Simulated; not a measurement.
Input file for the program: R-RI-MP2/aug-cc-pVQZ on H2O (SMILES O). Files ending in .json are basis or fitting sets from the Basis Set Exchange.

Input:
```yaml
crystal:
  periodic: [false, false, false]
  atoms:
    - {symbol: O, position_ang: [0.68714879, 0.14477863, 0.20756427]}
    - {symbol: H, position_ang: [0.35833907, -0.31763342, -0.57005566]}
    - {symbol: H, position_ang: [-0.07470795, 0.59903684, 0.61143557]}
basis:
  gaussian:
    orbitals: aug-cc-pVQZ
    fitting: {mean_field: def2-universal-JKFIT, correlation: aug-cc-pVQZ-RIFIT.json}
magnetization: {spin_polarized: false}
correlation: {method: mp2, electrons: outside_noble_gas}
scf: {lower_state_search: off}
```

Program output:

```
WARN dft: RAYON_NUM_THREADS=1 ignored (pool sized by the plan → 1); use --threads N
Functional definition: HF
these checks for a lower state are left out or cut short: stability, starts, cluster_reference, orbital_swaps, neighbouring_geometries, increment
integrals: 0.06 GiB planned
113 factors; integrals over basis functions are off by at most 2.5e0 eV
328 factors; integrals over basis functions are off by at most 5.7e-1 eV
mean field: 0.16 GiB planned
mean field evaluation 1: about -2067.9427 eV, gradient 3.4e1 eV
mean field evaluation 2: about -2069.0845 eV, gradient 2.3e1 eV
mean field evaluation 4: about -2069.8289 eV, gradient 3.4e-1 eV
mean field evaluation 8: about -2069.8294 eV, gradient 1.1e-6 eV
mean field -2069.82942294 eV, -76.0648283124 hartree, gradient 1.1e-6 eV, S^2 0.000000; 0 other end points of the search recorded, 0 dependent functions left out
1 core orbitals not correlated
reference -2069.82942294 eV, -76.0648283124 hartree; 4, 4 occupied and 167, 167 virtual orbitals, 328 factors
second order -7.79708857 eV of doubles, -0.00000000 eV of singles
Total energy: -2077.62651151 eV, -76.3513660321 hartree
Checks for a lower state left out: stability, starts, cluster_reference, orbital_swaps, neighbouring_geometries, increment
```

The run converged.

Cost: roughly 0.7 core-seconds.
